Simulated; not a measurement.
**Molecular dynamics of CH3BN**

Input:

```yaml
crystal:
  periodic: [false, false, false]
  atoms:
    - { symbol: C, position_ang: [-0.312215, 0.375804, -0.220633] }
    - { symbol: B, position_ang: [0.59719, -0.676582, 0.438513] }
    - { symbol: "N", position_ang: [1.373503, -1.598897, 0.992069] }
    - { symbol: H, position_ang: [-1.077488, 0.751505, 0.472251] }
    - { symbol: H, position_ang: [0.257758, 1.230467, -0.609774] }
    - { symbol: H, position_ang: [-0.838748, -0.082297, -1.072426] }
magnetization:
  spin_polarized: true
  initial_magnetization: 1
basis:
  gaussian: { orbitals: STO-3G }
hamiltonian:
  xc: pbe0
  dispersion: d4
md:
  timestep: 0.5
  n_steps: 209
  ensemble: nvt_nose_hoover
  temperature: 500.0
  initial_velocities: maxwell_boltzmann
  seed: 673096
  nose_hoover: { tau: 100.0, chain_length: 3 }
  temperature_schedule:
    - { n_steps: 52, end_temperature: 500.0 }
    - { n_steps: 156, end_temperature: 10.0 }
```

Command:

```bash
$ dft run input.yaml --threads 1 --pin off --max-ram 2048MiB --backend cpu --events-out ev --progress --plain --runs-dir out
```

It starts from a relaxed structure.

Output, in part (step lines, the closing report, with atoms numbered from 0):

```
md step     0: t =     0.00 fs  T =   500.0 K (target 500.0 K)  F+E_penalty+E_count = -3204.96338137 eV  E_kin = 0.258520 eV  conserved = -3204.70486137 eV  (141 SCF iters)
md step   129: t =    64.50 fs  T =   334.3 K (target 259.7 K)  F+E_penalty+E_count = -3204.85033026 eV  E_kin = 0.172847 eV  conserved = -3204.70347028 eV  (105 SCF iters)
md step   130: t =    65.00 fs  T =   358.0 K (target 256.6 K)  F+E_penalty+E_count = -3204.86234049 eV  E_kin = 0.185093 eV  conserved = -3204.70370056 eV  (104 SCF iters)
md step   131: t =    65.50 fs  T =   379.8 K (target 253.4 K)  F+E_penalty+E_count = -3204.87339359 eV  E_kin = 0.196391 eV  conserved = -3204.70394951 eV  (118 SCF iters)
md step   132: t =    66.00 fs  T =   392.7 K (target 250.3 K)  F+E_penalty+E_count = -3204.87971122 eV  E_kin = 0.203039 eV  conserved = -3204.70413206 eV  (112 SCF iters)
md step   133: t =    66.50 fs  T =   391.7 K (target 247.1 K)  F+E_penalty+E_count = -3204.87867893 eV  E_kin = 0.202519 eV  conserved = -3204.70413648 eV  (105 SCF iters)
md step   134: t =    67.00 fs  T =   377.3 K (target 244.0 K)  F+E_penalty+E_count = -3204.87050928 eV  E_kin = 0.195099 eV  conserved = -3204.70388978 eV  (106 SCF iters)
md step   135: t =    67.50 fs  T =   357.3 K (target 240.9 K)  F+E_penalty+E_count = -3204.85921653 eV  E_kin = 0.184717 eV  conserved = -3204.70345409 eV  (107 SCF iters)
[... lines left out ...]
md step   206: t =   103.00 fs  T =    91.1 K (target 17.9 K)  F+E_penalty+E_count = -3204.70997316 eV  E_kin = 0.047111 eV  conserved = -3204.70252661 eV  (67 SCF iters)
md step   207: t =   103.50 fs  T =   122.9 K (target 14.7 K)  F+E_penalty+E_count = -3204.72700800 eV  E_kin = 0.063543 eV  conserved = -3204.70290976 eV  (70 SCF iters)
md step   208: t =   104.00 fs  T =   173.7 K (target 11.6 K)  F+E_penalty+E_count = -3204.75424840 eV  E_kin = 0.089831 eV  conserved = -3204.70352122 eV  (72 SCF iters)
md step   209: t =   104.50 fs  T =   225.5 K (target 10.0 K)  F+E_penalty+E_count = -3204.78220920 eV  E_kin = 0.116576 eV  conserved = -3204.70419730 eV  (78 SCF iters)
Total energy: -3204.78222144 eV, -117.7735743585 hartree
Atom 0 at    -0.294581     0.339447    -0.247248 Å, force    -0.473444    -0.543482     0.252412 eV/Å
Atom 1 at     0.584056    -0.580860     0.612604 Å, force     0.315851    -0.717404    -0.381716 eV/Å
Atom 2 at     1.357400    -1.614942     0.895336 Å, force    -0.084724     0.188699     0.364449 eV/Å
Atom 3 at    -1.037014     0.875389     0.400859 Å, force     0.648754     0.013419    -0.954312 eV/Å
Atom 4 at     0.378631     0.968752    -0.848185 Å, force    -0.529065     0.589264     0.200817 eV/Å
Atom 5 at    -0.845595    -0.314822    -0.968286 Å, force     0.122627     0.469504     0.518352 eV/Å
Dipole moment:    -0.279644     0.383359    -0.101199 e Å
```

The steps, from the saved trajectory:

```
time (fs)  T (K)  potential energy less start (eV)  conserved less start (meV/atom)
        0    500                             0.000                             0.00
      3.5    272                             0.120                             0.28
        7    242                             0.136                             0.33
     10.5    403                             0.051                             0.07
       14    240                             0.136                             0.17
     17.5    171                             0.173                             0.34
       21    288                             0.113                             0.17
     24.5    216                             0.151                             0.09
       28    159                             0.181                             0.22
     31.5    204                             0.159                             0.22
       35    186                             0.169                             0.11
     38.5    198                             0.164                             0.14
       42    208                             0.161                             0.23
     45.5    226                             0.153                             0.18
       49    294                             0.120                             0.19
     52.5    296                             0.123                             0.23
       56    302                             0.122                             0.18
     59.5    340                             0.105                             0.19
       63    311                             0.124                             0.27
     66.5    392                             0.085                             0.12
       70    438                             0.064                             0.09
     73.5    286                             0.147                             0.32
       77    351                             0.115                             0.18
     80.5    396                             0.093                             0.04
       84    217                             0.189                             0.31
     87.5    221                             0.188                             0.38
       91    291                             0.151                             0.12
     94.5    193                             0.202                             0.17
       98    136                             0.232                             0.41
    101.5    179                             0.208                             0.27
```

All steps were run. The conserved energy stayed within 0.43 meV per atom of its start (net change 0.11 meV per atom), so the integration is sound. The schedule's set-point averaged 170 K over the second half and the system 289 K, so it lags behind the ramp. A run of 0.1 ps of so small a system gives no equilibrium averages. Limits of this set-up: minimal basis.

The same pairs are bonded in the first frame and the last. Pairs count as bonded within 1.25 times the sum of covalent radii (0.12 Å more for H–H).

Last frame:

```xyz
6
Properties=species:S:1:pos:R:3
C -0.295 0.339 -0.247
B 0.584 -0.581 0.613
N 1.357 -1.615 0.895
H -1.037 0.875 0.401
H 0.379 0.969 -0.848
H -0.846 -0.315 -0.968
```

Run time: 9.1 min on 1 thread of Arm Neoverse N1, on a shared host, peak memory 0.088 GiB.
